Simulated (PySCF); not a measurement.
## Ionisation and electron attachment of 1,2-dichloropropane

Parent: 1,2-dichloropropane, `C[C@@H](Cl)CCl` (C3H6Cl2). Numbering: `[CH3:1][C@@H:2]([Cl:3])[CH2:4][Cl:5]`

Computed at ωB97X-D3(BJ)/ma-def2-TZVP // PBE0-D3(BJ)/ma-def2-SVP with PySCF (density fitting, grid level 2). ωB97X-D3(BJ) is ωB97X-V with D3(BJ) in place of VV10. Thermal corrections: PBE0-D3(BJ)/ma-def2-SVP frequencies, unscaled, ideal gas at 298.15 K and 1 bar, quasi-RRHO entropy.

Frontier levels of the parent: HOMO -11.11 eV, LUMO 1.16 eV.

Oxidation to the radical cation:
* Vertical ionisation energy (electronic): 11.20 eV
* Adiabatic ionisation energy (with zero-point energy): 10.73 eV
* Adiabatic, electronic part: 10.82 eV
* Vertical gap at the product's structure: 10.42 eV
* Inner reorganisation energy (four-point): 777 meV
* Relaxation of product / of parent: 382 / 394 meV
* ⟨S²⟩ of the product: 0.757
* Largest spin populations: Cl3 0.31, Cl5 0.30, C4 0.16, C2 0.15
* Largest changes of atomic charge: Cl3 0.36, Cl5 0.36
* Distances that move most (Å): C2–C4 1.517 → 1.680; C2–Cl3 1.810 → 1.733; C4–Cl5 1.792 → 1.717; C1–C2 1.511 → 1.497
* Potential in dichloromethane: 8.60 V absolute, 3.90 V against Fc+/Fc computed at 4.70 V (solvation -13 → -216 kJ/mol)

Vertical electron affinity to the radical anion: -1.07 eV. The extra electron is not bound at this structure, the number hangs on the basis, and the ion was not relaxed.

Solvents are IEF-PCM continua (electrostatics only, gas-phase structures); absolute potentials refer to an electron at rest in vacuum. Fc+/Fc in dichloromethane, 4.70 V, is ωB97X-D3(BJ)/ma-def2-TZVP on PBE0-D3(BJ)/def2-SVP structures with GFN2-xTB thermal terms. Benchmark calculations put it near 5.0 V in acetonitrile and DMSO, so it is about 0.3 V low, and the value against it can read up to that much too high.

Known limits: spin-orbit coupling is left out of the energies, which matters for open shells on the heavier atoms.

Structures, frequencies and single points took 23 min of wall time on 1 thread of Arm Neoverse V1 (shared host), launched as `OMP_NUM_THREADS=1 python redox_run.py task.json out`.
